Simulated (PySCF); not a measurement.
Planning a shielding job on `O=C(C)NCC`.

Method: GIAO PBE0/pcSseg-1 NMR shielding, non-relativistic, gas phase (PySCF 2.14.0, density-fitted response routines). Geometry: GFN2-xTB. Work: shieldings, charges and field gradients, density fitting. A driver script takes a list of jobs; this job's settings line and coordinates (Å) are shown.

Input:
```
{"job": {"kind": "nmr", "xc": "PBE0", "basis": "pcSseg-1"}, "charge": 0, "multiplicity": 1}
C     -2.184080    -0.205108     0.236432
C     -1.202214    -0.045521    -0.919636
N      0.154659    -0.332470    -0.513185
C      1.128477     0.607704    -0.471679
C      2.450139     0.081007     0.052649
O      0.956699     1.750766    -0.833449
H     -2.174578    -1.227175     0.611335
H     -1.920018     0.466739     1.049404
H     -3.190855     0.030592    -0.096811
H     -1.201102     0.985289    -1.280129
H     -1.481813    -0.710603    -1.744467
H      0.344606    -1.256300    -0.158614
H      2.333374    -0.271331     1.075300
H      2.795978    -0.744295    -0.565663
H      3.186314     0.878696     0.030943
```

Hardware: an Arm Neoverse V1 with one thread, on a shared host.

The basis has 147 functions.

Problem. What wall time should be expected on this hardware?

Solution. About 14 s. The SCF took 14 cycles.

Problem. At this speed, how long would 100 such jobs take on 64 cores, one job a core?

Solution. 100/64 gives 2 rounds of 14 s, about 28 s of wall time and 0.39 core-hours, if the jobs don't slow each other.

The SCF part of the output:
```
coarse grid: 12072 points
cycle   1  E = -287.2837297808  dE =  7.778e-01  |g| = 8.463e-01  |ddm| = 3.245e+00
cycle   2  E = -286.8276899153  dE =  4.560e-01  |g| = 1.735e+00  |ddm| = 2.466e+00
cycle   3  E = -287.4210774850  dE = -5.934e-01  |g| = 2.063e-01  |ddm| = 1.916e+00
cycle   4  E = -287.4298195088  dE = -8.742e-03  |g| = 7.102e-02  |ddm| = 1.901e-01
cycle   5  E = -287.4307959092  dE = -9.764e-04  |g| = 2.045e-02  |ddm| = 5.171e-02
cycle   6  E = -287.4308825760  dE = -8.667e-05  |g| = 4.934e-03  |ddm| = 1.582e-02
cycle   7  E = -287.4308874982  dE = -4.922e-06  |g| = 1.012e-03  |ddm| = 3.772e-03
final grid: 115384 points
cycle   8  E = -287.4748939209  dE = -1.825e-05  |g| = 1.281e-02  |ddm| = 2.321e-02
cycle   9  E = -287.4748166723  dE =  7.725e-05  |g| = 2.386e-02  |ddm| = 2.546e-02
cycle  10  E = -287.4749261649  dE = -1.095e-04  |g| = 2.598e-03  |ddm| = 1.825e-02
cycle  11  E = -287.4749276121  dE = -1.447e-06  |g| = 1.573e-04  |ddm| = 1.935e-03
cycle  12  E = -287.4749276166  dE = -4.543e-09  |g| = 8.783e-05  |ddm| = 2.475e-04
cycle  13  E = -287.4749276183  dE = -1.669e-09  |g| = 1.748e-05  |ddm| = 8.417e-05
cycle  14  E = -287.4749276184  dE = -6.389e-11  |g| = 4.847e-06  |ddm| = 1.864e-05
converged SCF energy = -287.4749276184
```

On the final grid dE counts from the start density on that grid.

Other jobs ran on the host; a repeat could differ by tens of per cent or more.
